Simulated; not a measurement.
Nudged elastic band run: ClH6NSi

Input:

```yaml
crystal:
  periodic: [false, false, false]
  atoms:
    - { symbol: Si, position_ang: [-0.844499, 0.81893, 0.458496] }
    - { symbol: "N", position_ang: [-0.251601, -0.609048, 1.207495] }
    - { symbol: H, position_ang: [-2.044635, 0.466793, -0.338994] }
    - { symbol: H, position_ang: [-1.122752, 1.820257, 1.516809] }
    - { symbol: Cl, position_ang: [0.495342, 1.75087, -0.871537] }
    - { symbol: H, position_ang: [1.609169, -0.788695, -2.12779] }
    - { symbol: H, position_ang: [1.83576, -1.450415, -2.42959] }
    - { symbol: H, position_ang: [0.469728, -0.547198, 1.921104] }
    - { symbol: H, position_ang: [-0.14651, -1.461395, 0.663909] }
basis:
  gaussian: { orbitals: def2-SVP }
hamiltonian:
  xc: b3lyp
neb:
  order_check: false
  images: 5
  f_tol: 0.05
  max_iterations: 60
  final_atoms:
    - { symbol: Si, position_ang: [-0.96023824, 0.90898712, -0.73273978] }
    - { symbol: "N", position_ang: [1.27858384, -1.39326907, 1.01230256] }
    - { symbol: H, position_ang: [-1.91233956, 1.7961356, -1.45079786] }
    - { symbol: H, position_ang: [-1.65090873, 0.24170283, 0.40042373] }
    - { symbol: Cl, position_ang: [0.58511791, 2.09539921, 0.00928027] }
    - { symbol: H, position_ang: [1.24115685, -1.66247697, 0.02777663] }
    - { symbol: H, position_ang: [-0.3983676, -0.09392856, -1.6735397] }
    - { symbol: H, position_ang: [1.48638491, -0.39372015, 1.02962547] }
    - { symbol: H, position_ang: [0.33061262, -1.49873101, 1.37757067] }
  initial_path:
    images:
      - { positions_ang: [[-0.844499, 0.81893, 0.458496], [-0.251601, -0.609048, 1.207495], [-2.044635, 0.466793, -0.338994], [-1.122752, 1.820257, 1.516809], [0.495342, 1.75087, -0.871537], [1.609169, -0.788695, -2.12779], [1.83576, -1.450415, -2.42959], [0.469728, -0.547198, 1.921104], [-0.14651, -1.461395, 0.663909]] }
      - { positions_ang: [[-0.75599819, 0.77143134, 0.21313728], [0.00130654, -0.69849549, 1.03003923], [-1.91767967, 0.51639313, -0.64116074], [-1.17135086, 1.56859278, 1.33303131], [0.58155297, 1.88796581, -0.7570275], [1.31821478, -0.85331793, -1.63436888], [1.35061353, -1.12447457, -2.08981221], [0.71545315, -0.56590011, 1.7327771], [-0.12211026, -1.50209596, 0.81328643]] }
      - { positions_ang: [[-0.66749737, 0.72393268, -0.03222145], [0.25421408, -0.78794299, 0.85258345], [-1.79072433, 0.56599326, -0.94332749], [-1.21994972, 1.31692856, 1.14925363], [0.66776394, 2.02506163, -0.642518], [1.02726055, -0.91794087, -1.14094777], [0.86546706, -0.79853414, -1.75003443], [0.9611783, -0.58460222, 1.5444502], [-0.09771051, -1.54279691, 0.96266386]] }
      - { positions_ang: [[-0.57899656, 0.67643402, -0.27758017], [0.50712162, -0.87739048, 0.67512768], [-1.663769, 0.61559339, -1.24549423], [-1.26854857, 1.06526435, 0.96547594], [0.75397491, 2.16215744, -0.5280085], [0.73630633, -0.9825638, -0.64752665], [0.38032059, -0.47259371, -1.41025664], [1.20690345, -0.60330433, 1.35612329], [-0.07331077, -1.58349787, 1.11204129]] }
      - { positions_ang: [[-0.70607712, 0.75395172, -0.42930004], [0.7642757, -1.04935001, 0.78751931], [-1.74662585, 1.00910746, -1.31392877], [-1.39600196, 0.79074384, 0.7771252], [0.69768925, 2.1399047, -0.34891224], [0.90458983, -1.20920153, -0.42242556], [0.12075786, -0.346372, -1.49801766], [1.30006394, -0.53344294, 1.24729069], [0.06133036, -1.55524225, 1.20055108]] }
      - { positions_ang: [[-0.83315768, 0.83146942, -0.58101991], [1.02142977, -1.22130954, 0.89991094], [-1.82948271, 1.40262153, -1.38236332], [-1.52345535, 0.51622334, 0.58877447], [0.64140358, 2.11765195, -0.16981598], [1.07287334, -1.43583925, -0.19732446], [-0.13880487, -0.22015028, -1.58577868], [1.39322442, -0.46358155, 1.13845808], [0.19597149, -1.52698663, 1.28906087]] }
      - { positions_ang: [[-0.96023824, 0.90898712, -0.73273978], [1.27858384, -1.39326907, 1.01230256], [-1.91233956, 1.7961356, -1.45079786], [-1.65090873, 0.24170283, 0.40042373], [0.58511791, 2.09539921, 0.00928027], [1.24115685, -1.66247697, 0.02777663], [-0.3983676, -0.09392856, -1.6735397], [1.48638491, -0.39372015, 1.02962547], [0.33061262, -1.49873101, 1.37757067]] }
```

Command:

```bash
$ dft run input.yaml --threads 2 --pin off --max-ram 3072MiB --backend cpu --events-out ev --progress --plain --runs-dir out
```

Output, in part (warnings, iteration lines, the closing report on the highest movable image, with atoms numbered from 0):

```
NEB end point (image 0): max|allowed force component| = 1.128e-2 eV/Å (the criterion of neb.relax_end_points is 1.000e-2)
NEB end point (image 6): max|allowed force component| = 2.819e-2 eV/Å (the criterion of neb.relax_end_points is 1.000e-2)
NEB iter   1: max|band force component| = 1.716e1 eV/Å  barrier→ = 3.3619 eV  barrier← = 3.0428 eV  Δτ_max = 0.2000 Å  (174 SCF iters)
NEB iter   2: max|band force component| = 3.734e0 eV/Å  barrier→ = 2.2550 eV  barrier← = 1.9358 eV  Δτ_max = 0.2000 Å  (137 SCF iters)
NEB iter   3: max|band force component| = 3.246e0 eV/Å  barrier→ = 2.0664 eV  barrier← = 1.7472 eV  Δτ_max = 0.1863 Å  (133 SCF iters)
NEB iter   4: max|band force component| = 1.375e0 eV/Å  barrier→ = 1.8819 eV  barrier← = 1.5627 eV  Δτ_max = 0.1966 Å  (125 SCF iters)
NEB iter   5: max|band force component| = 1.101e0 eV/Å  barrier→ = 1.4756 eV  barrier← = 1.1564 eV  Δτ_max = 0.1995 Å  (129 SCF iters)
NEB iter   6: max|band force component| = 7.702e-1 eV/Å  barrier→ = 1.2321 eV  barrier← = 0.9129 eV  Δτ_max = 0.2000 Å  (125 SCF iters)
NEB iter   7: max|band force component| = 9.214e-1 eV/Å  barrier→ = 1.6092 eV  barrier← = 1.2901 eV  Δτ_max = 0.0995 Å  (129 SCF iters)
NEB iter   8: max|band force component| = 5.720e-1 eV/Å  barrier→ = 1.4997 eV  barrier← = 1.1805 eV  Δτ_max = 0.0995 Å  (122 SCF iters)
NEB iter   9: max|band force component| = 8.202e-1 eV/Å  barrier→ = 1.3951 eV  barrier← = 1.0759 eV  CI = image 4  Δτ_max = 0.1014 Å  (122 SCF iters)
NEB iter  10: max|band force component| = 9.191e-1 eV/Å  barrier→ = 1.4537 eV  barrier← = 1.1346 eV  CI = image 4  Δτ_max = 0.2000 Å  (120 SCF iters)
NEB iter  11: max|band force component| = 2.086e0 eV/Å  barrier→ = 1.7752 eV  barrier← = 1.4561 eV  CI = image 4  Δτ_max = 0.2000 Å  (125 SCF iters)
NEB iter  12: max|band force component| = 2.955e0 eV/Å  barrier→ = 2.0361 eV  barrier← = 1.7169 eV  CI = image 4  Δτ_max = 0.2000 Å  (127 SCF iters)
NEB iter  13: max|band force component| = 3.341e0 eV/Å  barrier→ = 2.1264 eV  barrier← = 1.8072 eV  CI = image 4  Δτ_max = 0.2000 Å  (127 SCF iters)
NEB iter  14: max|band force component| = 3.837e0 eV/Å  barrier→ = 2.5369 eV  barrier← = 2.2177 eV  CI = image 4  Δτ_max = 0.2000 Å  (122 SCF iters)
NEB iter  15: max|band force component| = 2.705e0 eV/Å  barrier→ = 2.3638 eV  barrier← = 2.0446 eV  CI = image 4  Δτ_max = 0.1592 Å  (120 SCF iters)
NEB iter  16: max|band force component| = 1.004e0 eV/Å  barrier→ = 2.3056 eV  barrier← = 1.9864 eV  CI = image 4  Δτ_max = 0.0728 Å  (123 SCF iters)
NEB iter  17: max|band force component| = 1.470e0 eV/Å  barrier→ = 2.2421 eV  barrier← = 1.9229 eV  CI = image 4  Δτ_max = 0.0373 Å  (122 SCF iters)
NEB iter  18: max|band force component| = 1.117e0 eV/Å  barrier→ = 2.2227 eV  barrier← = 1.9035 eV  CI = image 4  Δτ_max = 0.0749 Å  (117 SCF iters)
NEB iter  19: max|band force component| = 2.762e-1 eV/Å  barrier→ = 2.2036 eV  barrier← = 1.8844 eV  CI = image 4  Δτ_max = 0.0869 Å  (119 SCF iters)
NEB iter  20: max|band force component| = 3.248e-1 eV/Å  barrier→ = 2.2075 eV  barrier← = 1.8883 eV  CI = image 4  Δτ_max = 0.0444 Å  (114 SCF iters)
NEB iter  21: max|band force component| = 2.226e-1 eV/Å  barrier→ = 2.1937 eV  barrier← = 1.8745 eV  CI = image 4  Δτ_max = 0.0204 Å  (115 SCF iters)
NEB iter  22: max|band force component| = 1.064e-1 eV/Å  barrier→ = 2.1905 eV  barrier← = 1.8713 eV  CI = image 4  Δτ_max = 0.0253 Å  (108 SCF iters)
NEB iter  23: max|band force component| = 1.026e-1 eV/Å  barrier→ = 2.1877 eV  barrier← = 1.8686 eV  CI = image 4  Δτ_max = 0.0273 Å  (112 SCF iters)
NEB iter  24: max|band force component| = 6.622e-2 eV/Å  barrier→ = 2.1859 eV  barrier← = 1.8667 eV  CI = image 4  Δτ_max = 0.0390 Å  (112 SCF iters)
NEB iter  25: max|band force component| = 9.547e-2 eV/Å  barrier→ = 2.1843 eV  barrier← = 1.8651 eV  CI = image 4  Δτ_max = 0.0195 Å  (117 SCF iters)
NEB iter  26: max|band force component| = 5.782e-2 eV/Å  barrier→ = 2.1831 eV  barrier← = 1.8639 eV  CI = image 4  Δτ_max = 0.0195 Å  (115 SCF iters)
NEB iter  27: max|band force component| = 5.321e-2 eV/Å  barrier→ = 2.1825 eV  barrier← = 1.8633 eV  CI = image 4  Δτ_max = 0.0195 Å  (117 SCF iters)
NEB iter  28: max|band force component| = 4.278e-2 eV/Å  barrier→ = 2.1823 eV  barrier← = 1.8631 eV  CI = image 4  Δτ_max = 0.0074 Å  (115 SCF iters)
NEB iter  29: max|band force component| = 4.006e-2 eV/Å  barrier→ = 2.1821 eV  barrier← = 1.8629 eV  CI = image 4  Δτ_max = 0.0000 Å  (151 SCF iters)
Total energy: -21980.63961032 eV, -807.7736066665 hartree
Atom 0 at    -0.461224     0.617571    -0.188237 Å, force    -0.004352    -0.014216    -0.009631 eV/Å
Atom 1 at     0.344366    -0.924504     0.583126 Å, force    -0.004903    -0.003803     0.007927 eV/Å
Atom 2 at    -1.576248     0.225640    -1.089387 Å, force    -0.006019     0.002431     0.000080 eV/Å
Atom 3 at    -1.173347     1.083792     1.053762 Å, force     0.001950     0.006453     0.003791 eV/Å
Atom 4 at     0.639438     2.376771    -0.538485 Å, force     0.001385     0.004182     0.003185 eV/Å
Atom 5 at     0.652475    -0.918033    -0.623982 Å, force    -0.001001    -0.001706    -0.000727 eV/Å
Atom 6 at     0.609247    -0.173866    -1.439579 Å, force     0.008441     0.002122     0.002969 eV/Å
Atom 7 at     1.192628    -0.707789     1.113993 Å, force     0.003811     0.004148    -0.005896 eV/Å
Atom 8 at    -0.227332    -1.579482     1.128691 Å, force     0.000689     0.000389    -0.001699 eV/Å
Dipole moment:     0.042751    -0.688767     0.496248 e Å
```

It converged. The band force fell under the threshold earlier too, but the program's further tests of the path sent the band on. Neighbouring images differ by up to 1.7 eV, so the band resolves the path poorly. A vibrational analysis at the climbing image gives one clearly imaginary mode, 1487i cm⁻¹: a first-order saddle point. The orbitals stay closed-shell, which can raise the energy where a bond breaks towards radicals; this wasn't checked here.

Final band (atoms are numbered from 1 in the order of the input):

```tsv
image	path coordinate (Å)	energy (eV)	Si1–N2 (Å)	H6–H7 (Å)	Si1–H7 (Å)
0	0.00	0.00	1.72	0.76	4.55
1	1.07	0.01	1.72	0.76	3.93
2	2.13	0.12	1.72	0.76	3.51
3	3.20	0.45	1.74	0.77	2.71
4	4.27	2.18	1.90	1.10	1.83
5	6.28	0.47	3.50	2.08	1.48
6	8.29	0.32	3.65	2.84	1.49
```

Time of the run: 4.7 min on 2 threads of Intel(R) Xeon(R) Platinum 8259CL CPU @ 2.50GHz (Skylake/Cascade Lake) (shared host), peak memory 0.18 GiB.
